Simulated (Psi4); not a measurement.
**PBE/cc-pVDZ (sweep point 1) run of C2H3NO (SMILES C=CN=O)**

What is the vertical ionisation energy of C2H3NO at PBE/cc-pVDZ (sweep point 1)? The job is set up through a Python script.

The results are computed with Psi4 1.11.

## 1. The system as given

C2H3NO: 7 atoms, total charge 0, spin state singlet. As SMILES, `C=CN=O`. The shape is that of a PBE0-D4/def2-TZVP optimisation. This is one conformer, not always the lowest.

Bond lengths: C1–C2 1.328 Å, C2–N3 1.420 Å, N3–O4 1.204 Å, C1–H5 1.082 Å, C1–H6 1.084 Å, C2–H7 1.088 Å. Angles: C1–C2–N3 116.9°, C2–N3–O4 113.9°, C1–C2–H7 125.8°, N3–C2–H7 117.3°, C2–C1–H5 122.0°, C2–C1–H6 119.3°, H5–C1–H6 118.6°.

## 2. The energy at PBE/cc-pVDZ (sweep point 1)

The input, calc.py:

```python
import psi4

psi4.set_memory('1600 MB')
psi4.set_num_threads(1)
psi4.core.set_output_file('c2h3no.out', False)

molecule = psi4.geometry("""
0 1
C      0.081850     0.997050    -0.386810
C     -0.095350    -0.104120     0.334780
N      0.136670    -1.344100    -0.316900
O     -0.039770    -2.304690     0.387270
H     -0.071800     1.985550     0.026660
H      0.389990     0.909370    -1.422820
H     -0.401600    -0.139060     1.377820
symmetry c1
""")

psi4.set_options(dict(basis='cc-pVDZ', puream=True, scf_type='pk', dft_radial_points=99, dft_spherical_points=590))

E, wfn = psi4.energy("pbe", return_wfn=True)
print('E =', round(E, 9))
```

On the command line:

```console
python calc.py
```

c2h3no.out (excerpt; [...] marks lines left out):

```text
[...]
  Running in c1 symmetry.
[...]
  Nuclear repulsion =  105.234272918868626
[...]
  Multiplicity = 1
[...]
  Nalpha       = 15
  Nbeta        = 15
[...]
    Number of basis functions: 71
[...]
   @RKS iter   1:  -207.40933957718912   -1.66018e-01   9.26120e-03 ADIIS/DIIS
[...]
   @RKS iter  10:  -207.65767556308711   -3.42032e-08   6.91551e-07 DIIS
[...]
    Orbital Energies [Eh]
    ---------------------
    Doubly Occupied:
       1A    -18.803458     2A    -14.089468     3A     -9.936634
       4A     -9.935888     5A     -1.065478     6A     -0.763714
       7A     -0.632807     8A     -0.519345     9A     -0.456124
      10A     -0.428205    11A     -0.413716    12A     -0.371990
      13A     -0.339498    14A     -0.279425    15A     -0.166211
[...]
  @RKS Final Energy:  -207.65767556308711
   => Energetics <=
    Nuclear Repulsion Energy =            105.2342729188686263
    One-Electron Energy =                -489.9782365833983704
    Two-Electron Energy =                 204.2231309225294638
    DFT Exchange-Correlation Energy =     -27.1368428210868124
    Empirical Dispersion Energy =           0.0000000000000000
    VV10 Nonlocal Energy =                  0.0000000000000000
    Total Energy =                       -207.6576755630871105
[...]
 Multipole Moments:
 ------------------------------------------------------------------------------------
     Multipole            Electronic (a.u.)      Nuclear  (a.u.)        Total (a.u.)
 ------------------------------------------------------------------------------------
 L = 1.  Multiply by 2.5417464519 to convert [e a0] to [Debye]
 Dipole X            :          0.0674848           -0.1296982           -0.0622134
 Dipole Y            :         -3.5412211            4.6587747            1.1175535
 Dipole Z            :          0.1582364           -0.0693904            0.0888460
 Magnitude           :                                                    1.1228046
[...]
```

Standard output:

```text
E = -207.657675563
```

It took 14 s on 1 thread of Intel Xeon at 2.70GHz, shared host; peak memory 1 GiB.

## 3. The doublet cation at the same level

The input, calc.py:

```python
import psi4

psi4.set_memory(1600000000)
psi4.set_num_threads(1)
psi4.core.set_output_file('run.log', False)

molecule = psi4.geometry("""
1 2
C      0.081850     0.997050    -0.386810
C     -0.095350    -0.104120     0.334780
N      0.136670    -1.344100    -0.316900
O     -0.039770    -2.304690     0.387270
H     -0.071800     1.985550     0.026660
H      0.389990     0.909370    -1.422820
H     -0.401600    -0.139060     1.377820
symmetry c1
""")

psi4.set_options({
    'basis': 'cc-pVDZ',
    'reference': 'uks',
    'puream': True,
    'scf_type': 'pk',
    'dft_radial_points': 99,
    'dft_spherical_points': 590,
    'maxiter': 100,
})

e = psi4.energy('pbe')
print(f'pbe energy: {e:.10f} Eh')
```

On the command line:

```console
python calc.py
```

run.log (excerpt; [...] marks lines left out):

```text
[...]
  Running in c1 symmetry.
[...]
  Nuclear repulsion =  105.234272918868626
[...]
  Multiplicity = 2
[...]
  Nalpha       = 15
  Nbeta        = 14
[...]
    Number of basis functions: 71
[...]
   @UKS iter   1:  -207.07460982152418    1.68712e-01   9.31552e-03 ADIIS/DIIS
[...]
   @UKS iter  11:  -207.34133319576085   -1.22145e-07   9.22292e-07 DIIS
[...]
   @S^2 Observed:                7.571917348E-01
[...]
    Orbital Energies [Eh]
    ---------------------
    Alpha Occupied:
       1A    -19.177917     2A    -14.437831     3A    -10.223597
       4A    -10.196414     5A     -1.410914     6A     -1.059207
       7A     -0.916930     8A     -0.813749     9A     -0.752196
      10A     -0.729930    11A     -0.720494    12A     -0.649109
      13A     -0.613246    14A     -0.548013    15A     -0.526119
    Alpha Virtual:
      16A     -0.431477    17A     -0.280488    18A     -0.151244
      19A     -0.137402    20A     -0.107268    21A     -0.050333
      22A     -0.030479    23A      0.038732    24A      0.151191
      25A      0.179847    26A      0.186387    27A      0.232121
[...]
  @UKS Final Energy:  -207.34133319576085
   => Energetics <=
    Nuclear Repulsion Energy =            105.2342729188686263
    One-Electron Energy =                -481.1541417645622687
    Two-Electron Energy =                 195.3271421009023925
    DFT Exchange-Correlation Energy =     -26.7486064509695751
    Empirical Dispersion Energy =           0.0000000000000000
    VV10 Nonlocal Energy =                  0.0000000000000000
    Total Energy =                       -207.3413331957608534
[...]
 Multipole Moments:
 ------------------------------------------------------------------------------------
     Multipole            Electronic (a.u.)      Nuclear  (a.u.)        Total (a.u.)
 ------------------------------------------------------------------------------------
 L = 1.  Multiply by 2.5417464519 to convert [e a0] to [Debye]
 Dipole X            :          0.0930306           -0.1296982           -0.0366677
 Dipole Y            :         -3.5207207            4.6587747            1.1380540
 Dipole Z            :          0.0693270           -0.0693904           -0.0000633
 Magnitude           :                                                    1.1386445
[...]
```

The script printed:

```text
pbe energy: -207.3413331958 Eh
```

Run time: 20 s. Hardware: 1 thread of Intel Xeon at 2.70GHz, shared host; peak memory 1 GiB.

## 4. Summary of results

At PBE/cc-pVDZ (sweep point 1):

| quantity | value |
| --- | --- |
| singlet C2H3NO: total energy | -207.65768 Eh |
| singlet C2H3NO: dipole moment | 2.85 D |
| singlet C2H3NO: HOMO energy | -4.52 eV |
| singlet C2H3NO: LUMO energy | -3.59 eV |
| singlet C2H3NO: HOMO–LUMO gap | 0.93 eV |
| doublet cation: total energy | -207.34133 Eh |
| doublet cation: HOMO energy (highest over α and β) | -14.32 eV |
| doublet cation: LUMO energy (lowest over α and β) | -12.64 eV |
| doublet cation: ⟨S²⟩ | 0.757 |
| vertical ionisation energy (to the doublet cation) | 8.608 eV |

In words: Removing an electron at fixed nuclei costs 8.61 eV (199 kcal/mol). −ε(HOMO) before ionisation, 4.52 eV, is 4.09 eV below this ionisation energy.
